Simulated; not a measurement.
Born–Oppenheimer molecular dynamics of BH$_{4}$NO (7 atoms, charge 0, multiplicity 1). It starts from a relaxed structure.

Level of theory: RKS PBE0-D4/def2-SVP.

```
ensemble        : NVT, Nosé–Hoover chain
time step       : 2.5 fs
steps asked     : 40
set temperature : 1500 K
thermostat      : time constant 20 fs, chain length 1
seed            : 225705
```

First frame:

```xyz
7
Properties=species:S:1:pos:R:3
B 0.038 -0.037 -0.124
H -0.127 0.536 0.936
N 1.290 0.020 -0.749
H 1.476 -0.438 -1.631
H 2.074 0.521 -0.360
O -0.973 -0.738 -0.724
H -1.785 -0.711 -0.214
```

(1) What does the run give?

(2) What happens to the structure?

(3) How do temperature and energy run in time?

## Answers

(1) All steps were run.

```
steps done                                               : 40
time covered                                             : 100 fs
mean temperature over the second half                    : 12 K
spread of the potential energy over the second half      : 4.2 meV per atom
mean potential energy of the second half above the start : 1111.2 meV per atom
```

The conserved energy changed by up to 5900 meV per atom, so the integration failed: the time step of 2.5 fs is too long for the fastest motions that this run met, and the later frames carry no physical meaning.

(2) Parted: O6–H7 0.96 → 5.35 Å. It ends as BH3NO + H. Pairs count as bonded within 1.25 times the sum of covalent radii (0.12 Å more for H–H). The details hang on the random start.

(3) 
| time (fs) | T (K) | potential energy less start (eV) | conserved less start (meV/atom) |
| --- | --- | --- | --- |
| 0.0 | 1500 | 0.000 | 0.00 |
| 2.5 | 11412 | 3.853 | 1493.97 |
| 5.0 | 42452 | 7.256 | 5939.15 |
| 7.5 | 14415 | 8.113 | 5903.90 |
| 10.0 | 3767 | 8.224 | 5903.70 |
| 12.5 | 960 | 8.186 | 5900.30 |
| 15.0 | 273 | 8.148 | 5900.33 |
| 17.5 | 111 | 8.096 | 5900.02 |
| 20.0 | 70 | 8.040 | 5899.40 |
| 22.5 | 53 | 7.998 | 5899.27 |
| 25.0 | 42 | 7.965 | 5899.15 |
| 27.5 | 35 | 7.938 | 5899.04 |
| 30.0 | 29 | 7.916 | 5898.99 |
| 32.5 | 24 | 7.898 | 5898.94 |
| 35.0 | 20 | 7.883 | 5898.91 |
| 37.5 | 17 | 7.871 | 5898.89 |
| 40.0 | 15 | 7.861 | 5898.88 |
| 42.5 | 13 | 7.852 | 5898.86 |
| 45.0 | 12 | 7.844 | 5898.86 |
| 47.5 | 11 | 7.837 | 5898.85 |
| 50.0 | 11 | 7.831 | 5898.85 |
| 52.5 | 10 | 7.825 | 5898.84 |
| 55.0 | 10 | 7.819 | 5898.84 |
| 57.5 | 10 | 7.813 | 5898.84 |
| 60.0 | 10 | 7.808 | 5898.83 |
| 62.5 | 10 | 7.802 | 5898.83 |
| 65.0 | 10 | 7.797 | 5898.83 |
| 67.5 | 10 | 7.792 | 5898.83 |
| 70.0 | 11 | 7.787 | 5898.83 |
| 72.5 | 11 | 7.782 | 5898.82 |
| 75.0 | 11 | 7.777 | 5898.82 |
| 77.5 | 12 | 7.772 | 5898.82 |
| 80.0 | 12 | 7.767 | 5898.82 |
| 82.5 | 12 | 7.763 | 5898.82 |
| 85.0 | 13 | 7.758 | 5898.81 |
| 87.5 | 13 | 7.754 | 5898.81 |
| 90.0 | 14 | 7.749 | 5898.81 |
| 92.5 | 14 | 7.745 | 5898.81 |
| 95.0 | 14 | 7.742 | 5898.81 |
| 97.5 | 15 | 7.738 | 5898.81 |
| 100.0 | 15 | 7.734 | 5898.80 |

The run took 44 s on 1 thread of Arm Neoverse V2 (shared host), peak memory 0.1 GiB.
